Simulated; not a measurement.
# How the smallest direct gap on the k points sampled of spinel ZnGa₂O₄ moves with the method

No measured value is used here.

```json
[
 {"level (code)": "LDA+SOC", "value (eV)": "2.72"},
 {"level (code)": "PBE", "value (eV)": "2.80"},
 {"level (code)": "r²SCAN+SOC", "value (eV)": "3.38"},
 {"level (code)": "r²SCANh", "value (eV)": "4.30"},
 {"level (code)": "Hartree–Fock", "value (eV)": "13.66"}
]
```

At these levels the smallest gap is indirect and lower: LDA+SOC 2.53, PBE 2.61, r²SCAN+SOC 3.21, r²SCANh 4.12, Hartree–Fock 13.44 eV. Computed values are for a static lattice. Levels without +SOC have no spin–orbit coupling; where heavier elements are present it shifts gaps, mostly down, and can invert bands.  All values are at the same measured cell (atoms relaxed with PBEsol). Cutoffs and k meshes differ between the levels. The program's density-functional and Hartree–Fock values are scalar-relativistic unless marked +SOC, with PAW data made under PBE.

The program is a quantum-chemistry and plane-wave code.
